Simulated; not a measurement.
Born–Oppenheimer molecular dynamics of BClFH3 (6 atoms, charge 0, multiplicity 1). It starts at the highest image of a converged band, a first-order saddle point between two minima.

These are results of RKS B3LYP-D4/def2-SVP, not measurements.

```yaml
ensemble: NVE (velocity Verlet)
time_step: 0.5 fs
steps_asked: 200
starting_velocities_drawn_for: 300 K
seed: 5462
```

First frame:

```xyz
6
Properties=species:S:1:pos:R:3
B 0.011 -0.188 0.029
F 0.007 0.130 1.543
H 1.060 0.111 -0.466
H -1.060 0.043 -0.455
Cl 0.076 -2.166 0.541
H 0.042 -1.045 1.619
```

Problem. What does the run give?

Solution. The run went to its last step.

```yaml
steps_done: 200
time_covered: 100 fs
mean_temperature_over_the_second_half: 549 K
spread_of_the_potential_energy_over_the_second_half: 9.3 meV per atom
mean_potential_energy_of_the_second_half_above_the_start: -21.5 meV per atom
```

The conserved energy stayed within 0.14 meV per atom of its start (net change -0.036 meV per atom), so the integration is sound. The kinetic energy rose, since the run started high on the potential surface and went downhill. It ends in pieces (BClH2 + FH), so much of that is their flight and rotation, not heat. A run of 0.1 ps of so small a system gives no equilibrium averages. The orbitals stay closed-shell, which can raise the energy where a bond breaks towards radicals; this wasn't checked here.

Problem. What happens to the structure?

Solution. Between its relaxed ends the band would form B1–Cl5, F2–H6 and break B1–F2, Cl5–H6. These pairs go: B1–Cl5 2.04 → 1.84 Å, F2–H6 1.18 → 0.92 Å, B1–F2 1.55 → 3.35 Å, Cl5–H6 1.55 → 3.32 Å. In the last frame they stand as after the step (other bonds may differ from the relaxed reactants and products). It ends as BClH2 + FH. Pairs count as bonded within 1.25 times the sum of covalent radii (0.12 Å more for H–H). This is one draw of velocities; another would differ in detail.

Problem. How do temperature and energy run in time?

Solution. 
```tsv
time (fs)	T (K)	potential energy less start (eV)	conserved less start (meV/atom)
0	300	0.000	0.00
5	244	0.029	0.03
10	426	-0.065	0.03
15	596	-0.153	0.02
20	663	-0.188	-0.03
25	722	-0.219	-0.07
30	654	-0.183	0.03
35	602	-0.155	0.14
40	766	-0.240	0.08
45	857	-0.289	-0.06
50	724	-0.219	-0.07
55	603	-0.157	0.03
60	601	-0.155	0.11
65	670	-0.191	0.07
70	658	-0.186	-0.06
75	490	-0.098	-0.05
80	504	-0.105	0.05
85	561	-0.134	0.10
90	483	-0.094	0.04
95	416	-0.061	-0.08
100	368	-0.036	-0.04
```

Time of the run: 4.2 min on 1 thread of Arm Neoverse V2, on a shared host, peak memory 0.11 GiB.
